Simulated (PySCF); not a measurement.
Atomic charges against the basis set

Compound: C5H6O.
Bonds: C1–C2, C2–C3 (aromatic), C3–C4 (aromatic), C4–C5 (aromatic), C5–O6 (aromatic), C2–O6 (aromatic). Hydrogens: H7, H8, H9 on C1; H10 on C3; H11 on C4; H12 on C5.

PBE0 throughout (PySCF), one geometry, spherical d and f functions. Geometry: PBE0-D3(BJ)/def2-SVP; no solvent, vibrations or thermal averaging. Atoms taken as equivalent share a column and are averaged. The first 7 of 10 kinds of atom are listed.

Mulliken charges (e):

| basis | functions | C1 | C2 | C3 | C4 | C5 | O6 | H7/H8/H9 |
| --- | --- | --- | --- | --- | --- | --- | --- | --- |
| STO-3G | 36 | -0.246 | +0.086 | -0.130 | -0.126 | -0.007 | -0.138 | +0.096 |
| 6-31G | 66 | -0.534 | +0.246 | -0.184 | -0.240 | +0.077 | -0.502 | +0.190 |
| 6-31G* | 96 | -0.609 | +0.336 | -0.248 | -0.232 | +0.052 | -0.427 | +0.198 |
| def2-SVP | 114 | +0.036 | -0.003 | -0.091 | -0.066 | +0.115 | -0.244 | +0.056 |
| pcSseg-1 | 132 | -0.160 | +0.066 | -0.186 | -0.158 | +0.139 | -0.384 | +0.135 |
| 6-311+G(2d,p) | 198 | -0.782 | +0.520 | -0.167 | -0.149 | +0.034 | -0.273 | +0.159 |
| def2-TZVP | 222 | -0.394 | +0.211 | -0.241 | -0.141 | -0.041 | -0.201 | +0.139 |

IAO charges (e):

```tsv
basis	functions	C1	C2	C3	C4	C5	O6	H7/H8/H9
STO-3G	36	-0.412	+0.081	-0.200	-0.199	-0.050	-0.095	+0.148
6-31G	66	-0.446	+0.154	-0.233	-0.218	-0.025	-0.229	+0.164
6-31G*	96	-0.430	+0.171	-0.229	-0.215	+0.001	-0.241	+0.156
def2-SVP	114	-0.420	+0.172	-0.231	-0.216	0.000	-0.235	+0.153
pcSseg-1	132	-0.427	+0.171	-0.236	-0.221	-0.004	-0.242	+0.157
6-311+G(2d,p)	198	-0.440	+0.177	-0.241	-0.225	-0.005	-0.246	+0.161
def2-TZVP	222	-0.441	+0.178	-0.241	-0.224	-0.003	-0.247	+0.161
```

Hirshfeld charges (e):

```tsv
basis	functions	C1	C2	C3	C4	C5	O6	H7/H8/H9
STO-3G	36	-0.030	+0.033	-0.084	-0.075	-0.002	-0.028	+0.026
6-31G	66	-0.095	+0.056	-0.102	-0.092	-0.007	-0.086	+0.048
6-31G*	96	-0.097	+0.056	-0.100	-0.092	-0.005	-0.076	+0.047
def2-SVP	114	-0.114	+0.062	-0.102	-0.095	-0.005	-0.059	+0.050
pcSseg-1	132	-0.116	+0.062	-0.101	-0.095	-0.004	-0.069	+0.051
6-311+G(2d,p)	198	-0.114	+0.054	-0.100	-0.096	-0.004	-0.078	+0.053
def2-TZVP	222	-0.118	+0.058	-0.101	-0.096	-0.005	-0.072	+0.053
```

Q: Which scheme is steadiest as the basis changes?

A: Largest range over the bases for any column: Hirshfeld 0.09 e, IAO 0.15 e, Mulliken 0.82 e. Hirshfeld charges move least and Mulliken charges most, counted in e. Without the minimal STO-3G basis the ranges are Hirshfeld 0.03, IAO 0.03, Mulliken 0.82 e.

Q: How much do the charges still move between the two largest bases, 6-311+G(2d,p) and def2-TZVP?

A: At most, over all atoms: Mulliken 0.389 e, IAO 0.002 e, Hirshfeld 0.005 e.

Q: What do the same runs give for the total energy, the frontier levels and the dipole moment?

A: 
```csv
basis,energy (Eh),HOMO (eV),LUMO (eV),μ (D)
STO-3G,-265.6825,-4.47,3.55,0.39
6-31G,-268.9494,-6.22,0.76,0.76
6-31G*,-269.0276,-6.01,0.88,0.51
def2-SVP,-268.8398,-6.26,0.59,0.53
pcSseg-1,-269.0014,-6.33,0.46,0.57
"6-311+G(2d,p)",-269.1082,-6.28,0.34,0.62
def2-TZVP,-269.1321,-6.26,0.43,0.56
```

The dipole is fixed by the density alone, so its range of 0.37 D shows that the density itself changes with the basis, not only its division among atoms.

Wall times with 12 atoms in the input: PBE0/STO-3G NMR shielding, 4.3 s; PBE0/6-31G NMR shielding, 7.9 s; PBE0/pcSseg-1 NMR shielding, 10 s; PBE0/6-31G* NMR shielding, 12 s; PBE0/def2-SVP NMR shielding, 14 s; PBE0/6-311+G(2d,p) NMR shielding, 31 s; PBE0/def2-TZVP NMR shielding, 38 s. They ran on one thread of Arm Neoverse V1 (where recorded). This isn't a like-for-like benchmark. Some hosts were shared, so the times are rough.
